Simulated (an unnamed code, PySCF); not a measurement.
This unnamed-code input computes a CAM-B3LYP/def2-TZVPD energy:

Unnamed-code input:
```yaml
crystal:
  periodic: [false, false, false]
  atoms:
    - {symbol: C, position_ang: [-1.15248065, 0.15530149, -0.12643271]}
    - {symbol: C, position_ang: [0.23705077, 0.10083582, 0.48029880]}
    - {symbol: O, position_ang: [1.17845747, -0.37915441, -0.29246836]}
    - {symbol: H, position_ang: [-1.19061823, 0.81243426, -1.00374565]}
    - {symbol: H, position_ang: [-1.84327678, 0.52850934, 0.62808271]}
    - {symbol: H, position_ang: [-1.46909320, -0.84233405, -0.43190649]}
    - {symbol: H, position_ang: [0.56790763, 0.99780181, 1.02411967]}
basis:
  gaussian:
    orbitals: def2-TZVPD
hamiltonian:
  xc: {name: CAM-B3LYP}
magnetization: {spin_polarized: true, initial_magnetization: 2}
output: {forces: true}
```

Task: Write the same calculation for PySCF and say what it gives.

Result: 
```python
from pyscf import gto, scf, dft

mol = gto.M(
    atom='''
    C    -1.15248065    0.15530149   -0.12643271
    C     0.23705077    0.10083582    0.48029880
    O     1.17845747   -0.37915441   -0.29246836
    H    -1.19061823    0.81243426   -1.00374565
    H    -1.84327678    0.52850934    0.62808271
    H    -1.46909320   -0.84233405   -0.43190649
    H     0.56790763    0.99780181    1.02411967
    ''',
    basis='def2-tzvpd',
    charge=0,
    spin=2,
    verbose=4,
)

mf = dft.UKS(mol, xc='camb3lyp').density_fit(auxbasis='def2-universal-jkfit')
mf.grids.level = 3
mf.conv_tol = 1e-9
mf.max_cycle = 100
mf.max_memory = 1500
mf.kernel()
if not mf.converged:
    mf = mf.newton()
    mf.kernel(mf.make_rdm1())
for _ in range(2):
    mo, _, stable, _ = mf.stability(return_status=True)
    if stable:
        break
    mf.kernel(mf.make_rdm1(mo, mf.mo_occ))
mf.analyze()
```
It gives -153.70651 Eh, and the unnamed code -153.70645 Eh, a difference of 0.06 mEh, from the treatment of integrals and grids.
